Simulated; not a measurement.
A made-up structure of CF$_{3}$, doublet:

```csv
atom,x (Å),y (Å),z (Å)
F1,-1.3880,0.0079,0.2008
C2,-0.0045,-0.0067,-0.0321
F3,0.7247,-1.1903,0.1582
F4,0.6678,1.1891,-0.3270
```

It is relaxed with PBE-D4/def2-SVP and then PBE0-D4/def2-TZVP. Atoms count as bonded within 1.22 times the sum of their covalent radii (H–H: 0.88 Å). The end point is not checked to be a true minimum.

(1) Does its bonding change? (A judgement: the text doesn't fix the answer.)

Results:

(1) By the calculation: No: no bond forms or breaks.

Where it ends: The first stage lowers the energy by 1.42 eV in 7 steps. It ends as CF₃ ([F][C]([F])[F]):
```json
{"atom": "F1", "x (Å)": "-1.2274", "y (Å)": "0.0248", "z (Å)": "0.2654"}
{"atom": "C2", "x (Å)": "-0.0395", "y (Å)": "-0.0595", "z (Å)": "-0.2869"}
{"atom": "F3", "x (Å)": "0.6588", "y (Å)": "-1.0449", "z (Å)": "0.2274"}
{"atom": "F4", "x (Å)": "0.6081", "y (Å)": "1.0795", "z (Å)": "-0.2059"}
```

Labels in which every atom is bracketed show which atoms are joined, not bond orders.

For scale, one of the runs: PBE0-D4/def2-TZVP relaxation, 124 basis functions, launched by `dft run in.yaml --threads 2 --pin off --events-out ev --progress --plain --max-ram 4352MiB`. The run took about 11 s on 2 CPU threads of an Arm Neoverse V1 (shared host).
